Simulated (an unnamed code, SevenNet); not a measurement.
For CdGa2Se4 (I-4, No. 82), the machine-learned potential SevenNet-l3i5 (trained on PBE and PBE+U data) gives:

```
Item                              Result
------------------------------  --------
equilibrium lattice constant a   5.885 Å
lattice parameter c             10.988 Å
```

Question: What does PBEsol (unnamed code, plane waves, PAW) give for the same quantities?

Answer: 
- lattice constant a: 5.726 Å (decreases by 2.7 %)
- lattice parameter c: 10.782 Å (decreases by 1.9 %)

Changes are worked out from the printed values.

Unless a cell is named, each level is at its own relaxed cell (SevenNet-l3i5 27.18, PBEsol 25.25 Å³/atom).

The unnamed code's density-functional and Hartree–Fock values are scalar-relativistic unless marked +SOC, with PAW data made under PBE.
